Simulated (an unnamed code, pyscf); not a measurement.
silane (SiH₄) + SiH₃⁺ → SiH₃⁺ + silane (SiH₄), a hydride transfer on the singlet surface. The saddle below belongs to a step inside the H-bridged complex Si₂H₇⁺, in which another hydrogen takes over the bridge between the silicon atoms; it is not the barrier to a direct hydride transfer. Optimised with ωB97X-D3(BJ)/def2-SVP in PySCF. Wave-function energies: unnamed code, frozen core, RHF or UHF references. In kJ/mol, from the separated reactants.

Cost: rough CPU time of the saddle's run relative to CCSD(T)/cc-pV(D+d)Z, from one job on a shared machine, with the HF step and its search for lower states.

```
level                   barrier  reaction energy  cost
----------------------  -------  ---------------  ----
r²SCAN/def2-TZVP        -121.43             0.00     –
ωB97X-D3(BJ)/def2-TZVP  -115.97             0.00     –
CCSD(T)/cc-pV(D+d)Z      -80.57             0.00     1
CCSDT(Q)/cc-pV(D+d)Z     -81.42             0.00    96
CCSD(T)/cc-pV(T+d)Z      -94.85             0.00    10
CCSD(T)/cc-pV(Q+d)Z      -98.96             0.00     –
```

In cc-pV(D+d)Z, going from CCSD(T) to CCSDT(Q) shifts the barrier by -0.85 and the reaction energy by 0.00 kJ/mol. With HF in the quadruple-zeta basis and the correlation energy extrapolated as X⁻³ from X = 3, 4, CCSD(T) gives -101.30 and 0.00; adding the double-zeta shift gives ΔE‡ = -102.15 and ΔE = 0.00 kJ/mol, without core correlation, relativity or geometry relaxation at these levels. On the reactant side the descent ends in an adduct with a H–Si contact, 170.71 kJ/mol under the separated species and 54.74 kJ/mol under the saddle at ωB97X-D3(BJ)/def2-TZVP. On the product side the descent ends in an adduct with a H–Si contact, 170.71 kJ/mol under the separated species and 54.74 kJ/mol under the saddle at ωB97X-D3(BJ)/def2-TZVP. At r²SCAN, ωB97X-D3(BJ) the saddle lies under the separated reactants, which points to a path from their complex (located at ωB97X-D3(BJ) alone). At r²SCAN, ωB97X-D3(BJ) the saddle lies under the separated products, which points to a path from their complex (located at ωB97X-D3(BJ) alone). Both adducts are the same H-bridged ion with a different hydrogen in the bridge; parting it into SiH₄ and SiH₃⁺ is a step of its own. At the saddle there is also a short Si–Si contact that neither side keeps. This is the saddle that the search found; another between the same sides may lie lower.
